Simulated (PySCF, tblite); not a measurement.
# CH3P: deprotonation, part 2 of 3

tblite 0.8.0 and PySCF 2.14.0. Atoms count from 0.

## 12. Single point (CH₂P radical): PBE0-D3(BJ)/ma-def2-TZVP

Geometry: PBE0-D3(BJ)/ma-def2-SVP, that of another charge or spin state.

What the job is given:

```
{"job": {"kind": "sp", "xc": "PBE0", "basis": "ma-def2-TZVP", "d3": "d3bj", "grid": 2}, "charge": 0, "multiplicity": 2}
C     -0.532812    -0.046542    -0.018048
P      0.996194    -0.766693     0.007326
H     -1.484347    -0.612240     0.015667
H     -0.700689     1.047009    -0.070646
```

Log:

```text
final grid: 33880 points
cycle   1  E = -380.3993328851  dE = -6.923e-03  |g| = 2.344e-01  |ddm| = 6.860e-01
cycle   2  E = -380.3449184359  dE =  5.441e-02  |g| = 3.748e-01  |ddm| = 6.185e-01
cycle   3  E = -380.4320232243  dE = -8.710e-02  |g| = 7.624e-02  |ddm| = 3.800e-01
cycle   4  E = -380.4352203983  dE = -3.197e-03  |g| = 8.576e-03  |ddm| = 5.816e-02
cycle   5  E = -380.4353179162  dE = -9.752e-05  |g| = 3.304e-03  |ddm| = 1.326e-02
cycle   6  E = -380.4353591047  dE = -4.119e-05  |g| = 2.276e-03  |ddm| = 7.563e-03
cycle   7  E = -380.4354043090  dE = -4.520e-05  |g| = 1.552e-03  |ddm| = 1.097e-02
cycle   8  E = -380.4354394631  dE = -3.515e-05  |g| = 4.323e-04  |ddm| = 1.702e-02
cycle   9  E = -380.4354414448  dE = -1.982e-06  |g| = 5.068e-05  |ddm| = 4.739e-03
cycle  10  E = -380.4354414530  dE = -8.284e-09  |g| = 1.308e-05  |ddm| = 2.569e-04
converged SCF energy = -380.4354414530
```

Run time: 1.6 s. Hardware: 1 thread of Arm Neoverse V2, shared host.

## 13. Relaxing the molecule with GFN2-xTB

This step treats CH2P−, `[CH-]=P`.

What the job is given:

```
{"job": {"kind": "relax", "xc": "GFN2-xTB", "basis": "xTB"}, "charge": -1, "multiplicity": 1}
C     -0.524300    -0.032100    -0.013300
P      0.934500    -0.774600     0.006800
H     -0.679800     1.049100    -0.050100
H      1.761200     0.409900    -0.036200
```

Log:

```text
step      E/eV     max force
  0    -156.35593    2.694
  1    -156.49133    1.559
  2    -156.60161    0.843
  3    -156.62230    0.599
  4    -156.64660    0.129
  5    -156.64709    0.111
  6    -156.64818    0.084
  7    -156.64871    0.111
  8    -156.65009    0.131
  9    -156.65102    0.096
 10    -156.65146    0.032
 11    -156.65151    0.004
```

Relaxation path:

| step | energy from step 0 (eV) | largest force (eV/Å) |
| --- | --- | --- |
| 0 | 0.0000 | 2.6943 |
| 1 | -0.1354 | 1.5586 |
| 2 | -0.2457 | 0.8431 |
| 3 | -0.2664 | 0.5993 |
| 4 | -0.2907 | 0.1290 |
| 5 | -0.2912 | 0.1106 |
| 6 | -0.2922 | 0.0841 |
| 7 | -0.2928 | 0.1108 |
| 8 | -0.2942 | 0.1314 |
| 9 | -0.2951 | 0.0960 |
| 10 | -0.2955 | 0.0320 |
| 11 | -0.2956 | 0.0037 |

Close pairs (by a distance rule), those that changed most:

| bond | before (Å) | after (Å) | change (Å) |
| --- | --- | --- | --- |
| C0–P1 | 1.637 | 1.663 | +0.026 |
| C0–H2 | 1.093 | 1.113 | +0.020 |
| P1–H3 | 1.445 | 1.438 | -0.007 |

The final coordinates are the input of the step that follows.

## 14. Harmonic vibrations with GFN2-xTB

What the job is given:

```
{"job": {"kind": "ir", "xc": "GFN2-xTB", "basis": "xTB"}, "charge": -1, "multiplicity": 1}
C     -0.642250    -0.083735    -0.011416
P      0.912554    -0.672856     0.003663
H     -0.669835     1.028676    -0.049261
H      1.891164     0.380320    -0.035816
```

Log:

```text
mode    cm-1     km/mol
  1     674.6     31.49
  2     799.1      0.04
  3    1033.8     14.06
  4    1073.0     27.61
  5    1751.2    750.39
  6    2652.6    475.88
ZPE 47.757  H(298)-E 58.365  G(298)-E -13.170 kJ/mol  S 239.93 J/(mol K)
```

The strongest bands and the atoms that carry them (share of the mass-weighted mode):

| cm⁻¹ | km/mol | atoms |
| --- | --- | --- |
| 675 | 31.5 | H3 68 %, H2 23 % |
| 1034 | 14.1 | H2 62 %, H3 19 %, C0 14 % |
| 1073 | 27.6 | C0 64 %, P1 26 % |
| 1751 | 750.4 | H3 96 % |
| 2653 | 475.9 | H2 92 % |

## 15. Relaxing the molecule at PBE0-D3(BJ)/ma-def2-SVP

This step treats CH2P−, `[CH-]=P`.

What the job is given:

```
{"job": {"xc": "PBE0", "basis": "ma-def2-SVP", "d3": "d3bj", "grid": 1, "kind": "geom"}, "charge": -1, "multiplicity": 1}
C     -0.642250    -0.083735    -0.011416
P      0.912554    -0.672856     0.003663
H     -0.669835     1.028676    -0.049261
H      1.891164     0.380320    -0.035816
```

Log:

```text
step   0  E = -380.26989619  max force = 0.028122
step   1  E = -380.27149029  max force = 0.006106
step   2  E = -380.27166066  max force = 0.000757
step   3  E = -380.27166463  max force = 0.000072
optimisation converged
```

It took 1.6 s on 1 thread of Arm Neoverse V2, shared host.

Along the way:

| step | energy from step 0 (eV) | largest force component (eV/Å) |
| --- | --- | --- |
| 0 | 0.0000 | 1.4461 |
| 1 | -0.0434 | 0.3140 |
| 2 | -0.0480 | 0.0389 |
| 3 | -0.0481 | 0.0037 |

Close pairs (by a distance rule), those that changed most:

| bond | before (Å) | after (Å) | change (Å) |
| --- | --- | --- | --- |
| P1–H3 | 1.438 | 1.497 | +0.059 |
| C0–P1 | 1.663 | 1.682 | +0.019 |
| C0–H2 | 1.113 | 1.114 | +0.000 |

The end geometry stands in the next job.

| at the end point | value |
| --- | --- |
| point group (found at 0.08 Å tolerance) | Cs |
| rotational constants (GHz, main isotopes) | 171.6, 17.971, 16.268 |

## 16. Harmonic vibrations (CH2P−, [CH-]=P, multiplicity 1): PBE0-D3(BJ)/ma-def2-SVP

What the job is given:

```
{"job": {"xc": "PBE0", "basis": "ma-def2-SVP", "d3": "d3bj", "grid": 2, "kind": "hessian"}, "charge": -1, "multiplicity": 1}
C     -0.642739    -0.081653    -0.010844
P      0.913820    -0.718800     0.004950
H     -0.665215     1.031013    -0.050691
H      1.891329     0.414030    -0.039628
```

Log:

```text
coarse grid: 3952 points
cycle   1  E = -380.1533876909  dE = -2.853e-02  |g| = 4.400e-01  |ddm| = 2.062e+00
cycle   2  E = -379.8888748579  dE =  2.645e-01  |g| = 9.351e-01  |ddm| = 1.180e+01
cycle   3  E = -380.2242311547  dE = -3.354e-01  |g| = 1.024e-01  |ddm| = 1.112e+01
cycle   4  E = -380.2274334006  dE = -3.202e-03  |g| = 5.290e-02  |ddm| = 2.549e-01
cycle   5  E = -380.2284149028  dE = -9.815e-04  |g| = 7.064e-03  |ddm| = 1.163e-01
cycle   6  E = -380.2284366569  dE = -2.175e-05  |g| = 1.756e-03  |ddm| = 3.299e-02
cycle   7  E = -380.2284378686  dE = -1.212e-06  |g| = 3.507e-04  |ddm| = 1.247e-02
final grid: 33880 points
cycle   8  E = -380.2716502747  dE =  1.176e-07  |g| = 4.964e-03  |ddm| = 2.062e-02
cycle   9  E = -380.2716195472  dE =  3.073e-05  |g| = 1.084e-02  |ddm| = 2.123e-02
cycle  10  E = -380.2716579043  dE = -3.836e-05  |g| = 5.068e-04  |ddm| = 1.572e-02
cycle  11  E = -380.2716580049  dE = -1.007e-07  |g| = 7.261e-05  |ddm| = 1.176e-03
cycle  12  E = -380.2716580070  dE = -2.021e-09  |g| = 2.238e-05  |ddm| = 1.696e-04
cycle  13  E = -380.2716580072  dE = -1.950e-10  |g| = 4.030e-06  |ddm| = 5.149e-05
cycle  14  E = -380.2716580072  dE = -6.764e-12  |g| = 7.132e-07  |ddm| = 8.388e-06
converged SCF energy = -380.2716580072

mode    cm-1
  1     708.1
  2     879.3
  3     948.8
  4     971.5
  5    1923.4
  6    2982.7
ZPE 50.326  H(298)-E 60.910  G(298)-E -10.736 kJ/mol  S 240.30 J/(mol K)
```

It took 7 s on 1 thread of Arm Neoverse V2, shared host; peak memory 0.63 GiB.

Zero-point energy 50.33 kJ/mol (xTB gave 47.76).

## 17. Single point (CH2P−, [CH-]=P, multiplicity 1): PBE0-D3(BJ)/ma-def2-TZVP

Geometry: PBE0-D3(BJ)/ma-def2-SVP.

What the job is given:

```
{"job": {"kind": "sp", "xc": "PBE0", "basis": "ma-def2-TZVP", "d3": "d3bj", "grid": 2}, "charge": -1, "multiplicity": 1}
C     -0.642739    -0.081653    -0.010844
P      0.913820    -0.718800     0.004950
H     -0.665215     1.031013    -0.050691
H      1.891329     0.414030    -0.039628
```

Log:

```text
coarse grid: 3952 points
cycle   1  E = -380.3502212976  dE = -1.696e-02  |g| = 4.766e-01  |ddm| = 1.563e+00
cycle   2  E = -379.8361317543  dE =  5.141e-01  |g| = 1.200e+00  |ddm| = 5.500e+01
cycle   3  E = -380.4272121364  dE = -5.911e-01  |g| = 1.258e-01  |ddm| = 5.436e+01
cycle   4  E = -380.4308350329  dE = -3.623e-03  |g| = 9.606e-02  |ddm| = 2.741e-01
cycle   5  E = -380.4337881347  dE = -2.953e-03  |g| = 1.376e-02  |ddm| = 1.673e-01
cycle   6  E = -380.4338535694  dE = -6.543e-05  |g| = 3.066e-03  |ddm| = 8.456e-02
cycle   7  E = -380.4338573685  dE = -3.799e-06  |g| = 7.946e-04  |ddm| = 3.094e-02
final grid: 33880 points
cycle   8  E = -380.4320128158  dE = -5.721e-06  |g| = 5.499e-03  |ddm| = 2.352e-02
cycle   9  E = -380.4319850893  dE =  2.773e-05  |g| = 1.084e-02  |ddm| = 1.953e-02
cycle  10  E = -380.4320198141  dE = -3.472e-05  |g| = 1.285e-03  |ddm| = 1.640e-02
cycle  11  E = -380.4320203589  dE = -5.448e-07  |g| = 1.582e-04  |ddm| = 2.725e-03
cycle  12  E = -380.4320203679  dE = -9.049e-09  |g| = 4.066e-05  |ddm| = 3.095e-04
converged SCF energy = -380.4320203679
```

It took 0.69 s on 1 thread of Arm Neoverse V2, shared host.

## 18. Deprotonation: PBE0-D3(BJ)/ma-def2-TZVP

This step combines the energies above: geometries from PBE0-D3(BJ)/ma-def2-SVP, zero-point and thermal terms from PBE0-D3(BJ)/ma-def2-SVP.

What the job is given:

```
{"job": {"kind": "ac", "geom": {"xc": "PBE0", "basis": "ma-def2-SVP", "d3": "d3bj", "grid": 1}, "hess": 1, "level": {"xc": "PBE0", "basis": "ma-def2-TZVP", "d3": "d3bj"}}, "charge": 0, "multiplicity": 1}
C     -0.540559    -0.025962    -0.007988
P      0.945253    -0.783213     0.029799
H     -1.451018    -0.635473     0.013341
H     -0.697216     1.056723    -0.053333
H      1.763687     0.395312    -0.015600
```

Output (the driver's rows laid out field by field):

```text
deprotonation site by site, PBE0-D3(BJ)/ma-def2-TZVP // PBE0-D3(BJ)/ma-def2-SVP

row 1
  formula                 CH2P
  charge                  -1
  multiplicity            1
  smiles                  C=[P-]
  kept                    yes
  pieces                  1
  point_group             C2v
  atom                    1
  element                 P
  electronic              1574.89
  enthalpy                1553.1
  free_energy             1523.79
  vertical_detachment_ev  0.78
  share_gas               1.0

row 2
  formula                 CH2P
  charge                  -1
  multiplicity            1
  smiles                  [CH-]=P
  kept                    yes
  pieces                  1
  point_group             Cs
  atom                    0
  element                 C
  electronic              1659.1
  enthalpy                1627.1
  free_energy             1595.31
  share_gas               2.953e-13
```

Wall time 36 s (1 thread of Arm Neoverse V2, shared host).

Energy needed to remove a proton (kJ/mol, gas phase, 298 K for the thermal columns):

| site | product | electronic | enthalpy | free energy |
| --- | --- | --- | --- | --- |
| P1 | C=[P-] | 1574.9 | 1553.1 | 1523.8 |
| C0 | [CH-]=P | 1659.1 | 1627.1 | 1595.3 |

## 19. Single point (CH3P): wavefunction

Geometry: PBE0-D3(BJ)/ma-def2-SVP.

What the job is given:

```
{"job": {"kind": "sp", "xc": "CCSD(T)", "basis": "ma-def2-TZVP", "grid": 2}, "charge": 0, "multiplicity": 1}
C     -0.540559    -0.025962    -0.007988
P      0.945253    -0.783213     0.029799
H     -1.451018    -0.635473     0.013341
H     -0.697216     1.056723    -0.053333
H      1.763687     0.395312    -0.015600
```

With the program's defaults for keys left out, this is: wavefunction single point, frozen core, gas phase.

Log:

```text
final grid: 39256 points
cycle   1  E = -380.3086018254  dE = -1.004e-02  |g| = 2.350e-01  |ddm| = 1.514e+00
cycle   2  E = -380.3299470690  dE = -2.135e-02  |g| = 1.156e-01  |ddm| = 2.297e-01
cycle   3  E = -380.3336550908  dE = -3.708e-03  |g| = 4.215e-02  |ddm| = 1.186e-01
cycle   4  E = -380.3344451788  dE = -7.901e-04  |g| = 7.412e-03  |ddm| = 4.901e-02
cycle   5  E = -380.3344752872  dE = -3.011e-05  |g| = 1.851e-03  |ddm| = 1.369e-02
cycle   6  E = -380.3344788180  dE = -3.531e-06  |g| = 7.192e-04  |ddm| = 5.535e-03
cycle   7  E = -380.3344793067  dE = -4.887e-07  |g| = 2.696e-04  |ddm| = 2.097e-03
cycle   8  E = -380.3344793947  dE = -8.794e-08  |g| = 8.697e-05  |ddm| = 9.457e-04
cycle   9  E = -380.3344794036  dE = -8.971e-09  |g| = 1.706e-05  |ddm| = 3.600e-04
converged SCF energy = -380.3344794036
E(HF, exact integrals) = -380.3345093255
E(MP2) = -380.6417441426
E(CCSD) = -380.6723799781
E(CCSD(T)) = -380.6890080054
T1 diagnostic = 0.0151
```

Run time: 10 s. Hardware: 1 thread of Arm Neoverse V2, shared host; peak memory 0.57 GiB.

## 20. Single point (CH₂P−, C=[P-], multiplicity 1): wavefunction

Geometry: PBE0-D3(BJ)/ma-def2-SVP.

What the job is given:

```
{"job": {"kind": "sp", "xc": "CCSD(T)", "basis": "ma-def2-TZVP", "grid": 2}, "charge": -1, "multiplicity": 1}
C     -0.532812    -0.046542    -0.018048
P      0.996194    -0.766693     0.007326
H     -1.484347    -0.612240     0.015667
H     -0.700689     1.047009    -0.070646
```

Method: wavefunction single point, frozen core, gas phase.

Log:

```text
final grid: 33880 points
cycle   1  E = -379.6778920201  dE = -4.924e-02  |g| = 3.143e-01  |ddm| = 1.498e+00
cycle   2  E = -379.7169516700  dE = -3.906e-02  |g| = 1.926e-01  |ddm| = 9.166e-01
cycle   3  E = -379.7276136720  dE = -1.066e-02  |g| = 3.988e-02  |ddm| = 3.009e-01
cycle   4  E = -379.7286436960  dE = -1.030e-03  |g| = 2.021e-02  |ddm| = 9.674e-02
cycle   5  E = -379.7288786529  dE = -2.350e-04  |g| = 6.227e-03  |ddm| = 5.167e-02
cycle   6  E = -379.7289236421  dE = -4.499e-05  |g| = 3.250e-03  |ddm| = 2.706e-02
cycle   7  E = -379.7289348065  dE = -1.116e-05  |g| = 8.456e-04  |ddm| = 1.625e-02
cycle   8  E = -379.7289357304  dE = -9.239e-07  |g| = 2.093e-04  |ddm| = 3.241e-03
cycle   9  E = -379.7289358029  dE = -7.250e-08  |g| = 4.769e-05  |ddm| = 1.017e-03
cycle  10  E = -379.7289358068  dE = -3.945e-09  |g| = 1.089e-05  |ddm| = 3.064e-04
converged SCF energy = -379.7289358068
E(HF, exact integrals) = -379.7289623047
E(MP2) = -380.0462123124
E(CCSD) = -380.0701764161
E(CCSD(T)) = -380.0887567281
T1 diagnostic = 0.0153
```

It took 8.6 s on 1 thread of Arm Neoverse V2, shared host; peak memory 0.49 GiB.

## 21. Single point (CH2P−, [CH-]=P, multiplicity 1): wavefunction

Geometry: PBE0-D3(BJ)/ma-def2-SVP.

What the job is given:

```
{"job": {"kind": "sp", "xc": "CCSD(T)", "basis": "ma-def2-TZVP", "grid": 2}, "charge": -1, "multiplicity": 1}
C     -0.642739    -0.081653    -0.010844
P      0.913820    -0.718800     0.004950
H     -0.665215     1.031013    -0.050691
H      1.891329     0.414030    -0.039628
```

With the program's defaults for keys left out, this is: wavefunction single point, frozen core, gas phase.

Log:

```text
final grid: 33880 points
cycle   1  E = -379.6625005133  dE = -1.271e-01  |g| = 2.543e-01  |ddm| = 1.607e+00
cycle   2  E = -379.6898906153  dE = -2.739e-02  |g| = 1.372e-01  |ddm| = 6.552e-01
cycle   3  E = -379.6961268840  dE = -6.236e-03  |g| = 4.586e-02  |ddm| = 2.271e-01
cycle   4  E = -379.6975548257  dE = -1.428e-03  |g| = 1.768e-02  |ddm| = 1.052e-01
cycle   5  E = -379.6977856386  dE = -2.308e-04  |g| = 6.666e-03  |ddm| = 4.705e-02
cycle   6  E = -379.6978545938  dE = -6.896e-05  |g| = 3.243e-03  |ddm| = 2.778e-02
cycle   7  E = -379.6978708643  dE = -1.627e-05  |g| = 9.663e-04  |ddm| = 1.660e-02
cycle   8  E = -379.6978720747  dE = -1.210e-06  |g| = 2.476e-04  |ddm| = 4.366e-03
cycle   9  E = -379.6978721850  dE = -1.102e-07  |g| = 8.777e-05  |ddm| = 1.278e-03
cycle  10  E = -379.6978721994  dE = -1.448e-08  |g| = 2.095e-05  |ddm| = 5.758e-04
cycle  11  E = -379.6978722002  dE = -7.219e-10  |g| = 4.766e-06  |ddm| = 1.707e-04
converged SCF energy = -379.6978722002
E(HF, exact integrals) = -379.6979078673
E(MP2) = -380.0102226115
E(CCSD) = -380.0377141278
E(CCSD(T)) = -380.0568546723
T1 diagnostic = 0.0272
```

It took 9.5 s on 1 thread of Arm Neoverse V2, shared host; peak memory 0.5 GiB.

(Part 2 of 3 ends here.)
